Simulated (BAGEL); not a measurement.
# UHF/STO-3G (density fitting with qzvpp-jkfit) run of C3H4ClO (SMILES [H]/[C]=C(\Cl)CO)

What is the vertical doublet–quartet gap of C3H4ClO at UHF/STO-3G (density fitting with qzvpp-jkfit)? 

Program for the calculation: BAGEL 1.2.2.

4 further runs of the same task are left out: 2 that didn't finish, 2 set aside as unsound or not needed.

## 1. The structure to begin with

The species is C3H4ClO (9 atoms), meant as a doublet with charge 0. SMILES: `[H]/[C]=C(\Cl)CO`. The coordinates come from a GFN2-xTB relaxation. This is one conformer, not always the lowest.

Bond lengths: C1–C2 1.266 Å, C2–Cl3 1.855 Å, C2–C4 1.507 Å, C4–O5 1.395 Å, C1–H6 1.057 Å, C4–H7 1.101 Å, C4–H8 1.092 Å, O5–H9 0.968 Å. Some angles: C1–C2–Cl3 120.2°, C1–C2–C4 131.0°, Cl3–C2–C4 108.8°, C2–C4–O5 112.6°, C2–C1–H6 150.8°, C2–C4–H7 108.0°, C2–C4–H8 109.1°, O5–C4–H7 111.2°, O5–C4–H8 106.7°, C4–O5–H9 108.1°.

## 2. The energy at UHF/STO-3G (density fitting with qzvpp-jkfit)

Input file input.json:

```json
{ "bagel" : [

{
  "title" : "molecule",
  "basis" : "sto-3g",
  "df_basis" : "qzvpp-jkfit",
  "angstrom" : true,
  "geometry" : [
    { "atom" : "C", "xyz" : [   -1.118130,    0.774040,    1.210520 ] },
    { "atom" : "C", "xyz" : [   -0.130020,    0.334100,    0.551660 ] },
    { "atom" : "Cl", "xyz" : [    1.547820,    1.095230,    0.767160 ] },
    { "atom" : "C", "xyz" : [   -0.035000,   -0.767740,   -0.471830 ] },
    { "atom" : "O", "xyz" : [    0.424500,   -0.313330,   -1.708120 ] },
    { "atom" : "H", "xyz" : [   -1.530850,    1.439460,    1.920960 ] },
    { "atom" : "H", "xyz" : [    0.623710,   -1.551690,   -0.066500 ] },
    { "atom" : "H", "xyz" : [   -1.029390,   -1.185310,   -0.641400 ] },
    { "atom" : "H", "xyz" : [    1.247370,    0.175250,   -1.562460 ] }
  ]
},
{ "title" : "uhf", "nopen" : 1 },
{ "title" : "print", "file" : "orbitals.molden", "orbitals" : true }

]}
```

The run is started by

```
BAGEL_NUM_THREADS=1 BAGEL input.json > input.out
```

The log of the run:

```text
* using 1 threads per process

  ===============================================================
  ===============================================================

  *** Geometry ***

  { "atom" : "C", "xyz" : [     -2.112959,      1.462724,      2.287551 ] },
  { "atom" : "C", "xyz" : [     -0.245702,      0.631357,      1.042486 ] },
  { "atom" : "Cl", "xyz" : [      2.924956,      2.069685,      1.449722 ] },
  { "atom" : "C", "xyz" : [     -0.066140,     -1.450818,     -0.891629 ] },
  { "atom" : "O", "xyz" : [      0.802189,     -0.592108,     -3.227879 ] },
  { "atom" : "H", "xyz" : [     -2.892887,      2.720185,      3.630088 ] },
  { "atom" : "H", "xyz" : [      1.178641,     -2.932269,     -0.125667 ] },
  { "atom" : "H", "xyz" : [     -1.945265,     -2.239911,     -1.212070 ] },
  { "atom" : "H", "xyz" : [      2.357188,      0.331175,     -2.952621 ] },

  Number of auxiliary basis functions:      502

  Since a DF basis is specified, we compute 2- and 3-index integrals:
    o Being stored without compression. Storage requirement is 0.004 GB

  Number of basis functions:       33
  Number of electrons      :       47

    * METHOD: MOLECULE                             0.16

  *** Open-shell HF ***

  === Nuclear Repulsion ===
   205.7629512653

      * DIIS with orbital gradients will be used.

  === UHF iteration (sto-3g) ===
      0       -642.71254994          0.03105002           0.04
      1       -642.81487693          0.01029463           0.04
      2       -642.82742698          0.00509098           0.04
      3       -642.83065427          0.00133739           0.04
      4       -642.83257157          0.00054955           0.04
      5       -642.83392749          0.00019858           0.04
      6       -642.83552916          0.00010447           0.04
      7       -642.83646948          0.00010080           0.04
      8       -642.83729228          0.00009839           0.04
      9       -642.83992382          0.00007202           0.04
     10       -642.84045659          0.00003162           0.04
     11       -642.84036602          0.00003766           0.04
     12       -642.84047761          0.00001101           0.04
     13       -642.84048450          0.00000672           0.04
     14       -642.84048596          0.00000199           0.04
     15       -642.84048611          0.00000088           0.04
     16       -642.84048615          0.00000031           0.04
     17       -642.84048615          0.00000009           0.04
     18       -642.84048615          0.00000004           0.04
     19       -642.84048615          0.00000003           0.04
     20       -642.84048615          0.00000001           0.04
     21       -642.84048615          0.00000001           0.04
    * SCF iteration converged.

    * S^2 (UHF) is 1.0484

    * Permanent dipole moment:
           (    0.592050,     0.187741,    -0.433381) a.u.

    * METHOD: UHF                                  0.99

    * METHOD: PRINT                                0.00

  ===============================================================
```

Run time: 1.3 s. Hardware: 1 thread of Arm Neoverse V2, shared host.

## 3. The quartet, same level

Input file job.json:

```json
{ "bagel" : [

{
  "title" : "molecule",
  "basis" : "sto-3g",
  "df_basis" : "qzvpp-jkfit",
  "angstrom" : true,
  "geometry" : [
    { "atom" : "C", "xyz" : [      -1.118130,       0.774040,       1.210520 ] },
    { "atom" : "C", "xyz" : [      -0.130020,       0.334100,       0.551660 ] },
    { "atom" : "Cl", "xyz" : [       1.547820,       1.095230,       0.767160 ] },
    { "atom" : "C", "xyz" : [      -0.035000,      -0.767740,      -0.471830 ] },
    { "atom" : "O", "xyz" : [       0.424500,      -0.313330,      -1.708120 ] },
    { "atom" : "H", "xyz" : [      -1.530850,       1.439460,       1.920960 ] },
    { "atom" : "H", "xyz" : [       0.623710,      -1.551690,      -0.066500 ] },
    { "atom" : "H", "xyz" : [      -1.029390,      -1.185310,      -0.641400 ] },
    { "atom" : "H", "xyz" : [       1.247370,       0.175250,      -1.562460 ] }
  ]
},

{ "title" : "uhf", "nopen" : 3 },

{ "title" : "print", "file" : "orbitals.molden", "orbitals" : true }

]}
```

The run is started by

```
BAGEL_NUM_THREADS=1 BAGEL job.json > job.out
```

The log of the run:

```text
* using 1 threads per process

  ===============================================================
  ===============================================================

  *** Geometry ***

  { "atom" : "C", "xyz" : [     -2.112959,      1.462724,      2.287551 ] },
  { "atom" : "C", "xyz" : [     -0.245702,      0.631357,      1.042486 ] },
  { "atom" : "Cl", "xyz" : [      2.924956,      2.069685,      1.449722 ] },
  { "atom" : "C", "xyz" : [     -0.066140,     -1.450818,     -0.891629 ] },
  { "atom" : "O", "xyz" : [      0.802189,     -0.592108,     -3.227879 ] },
  { "atom" : "H", "xyz" : [     -2.892887,      2.720185,      3.630088 ] },
  { "atom" : "H", "xyz" : [      1.178641,     -2.932269,     -0.125667 ] },
  { "atom" : "H", "xyz" : [     -1.945265,     -2.239911,     -1.212070 ] },
  { "atom" : "H", "xyz" : [      2.357188,      0.331175,     -2.952621 ] },

  Number of auxiliary basis functions:      502

  Since a DF basis is specified, we compute 2- and 3-index integrals:
    o Being stored without compression. Storage requirement is 0.004 GB

  Number of basis functions:       33
  Number of electrons      :       47

    * METHOD: MOLECULE                             0.16

  *** Open-shell HF ***

  === Nuclear Repulsion ===
   205.7629512653

      * DIIS with orbital gradients will be used.

  === UHF iteration (sto-3g) ===
      0       -642.54735509          0.02942276           0.04
      1       -642.66278686          0.00909088           0.04
      2       -642.67758806          0.00317956           0.04
      3       -642.68024088          0.00137675           0.04
      4       -642.68133466          0.00031680           0.04
      5       -642.68145049          0.00010699           0.04
      6       -642.68147086          0.00006349           0.04
      7       -642.68147934          0.00003389           0.04
      8       -642.68148171          0.00001255           0.04
      9       -642.68148192          0.00000417           0.04
     10       -642.68148194          0.00000182           0.04
     11       -642.68148195          0.00000091           0.04
     12       -642.68148195          0.00000042           0.04
     13       -642.68148195          0.00000020           0.04
     14       -642.68148195          0.00000008           0.04
     15       -642.68148195          0.00000004           0.04
     16       -642.68148195          0.00000001           0.04
     17       -642.68148195          0.00000001           0.04
    * SCF iteration converged.

    * S^2 (UHF) is 3.7793

    * Permanent dipole moment:
           (    0.613009,     0.226723,    -0.398454) a.u.

    * METHOD: UHF                                  0.81

    * METHOD: PRINT                                0.00

  ===============================================================
```

It took 1.1 s on 1 thread of Arm Neoverse V2, shared host.

## 4. What came out

Level: UHF/STO-3G (density fitting with qzvpp-jkfit).

| quantity | value |
| --- | --- |
| doublet: total energy | -642.84049 Eh |
| doublet: dipole moment | 1.93 D |
| doublet: ⟨S²⟩ | 1.048 |
| quartet: total energy | -642.68148 Eh |
| quartet: dipole moment | 1.95 D |
| quartet: ⟨S²⟩ | 3.779 |
| vertical energy of the quartet above the doublet | 4.327 eV |

**Reading.** At this shape the quartet lies 4.33 eV (417 kJ/mol) above the doublet. In a minimal basis such a difference can be off by several eV, whatever the method. ⟨S²⟩ (doublet) is 1.05 where a pure doublet has 0.75: the reference is spin-contaminated.
